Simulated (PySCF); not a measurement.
CHF3, SMILES FC(F)F.

Geometry: B3LYP-D3(BJ)/def2-TZVP.

Two levels are set side by side: PBE/def2-TZVPD (PySCF) and ωB97X/def2-TZVPD (PySCF). Same geometry, gas phase. Differences are taken from unrounded values.

```
quantity                      ωB97X    PBE  PBE minus ωB97X
---------------------------  ------  -----  ---------------
orbital gap (eV)              16.08   9.46            -6.63
highest occupied level (eV)  -13.98  -9.55             4.43
lowest empty level (eV)        2.10  -0.10            -2.20
dipole moment (D)              1.63   1.50            -0.13
mean polarisability (bohr³)    18.9   20.1              1.2
```

PBE's occupied levels lie high since its potential decays too fast outside the molecule; exact exchange lowers them and widens the gap. PBE's more diffuse valence density responds more strongly to a field. Differences between two approximate levels are no errors against the true value.

Rough cost on one machine, each run with all the roots and properties that it gave: ωB97X against PBE within a factor of 2.
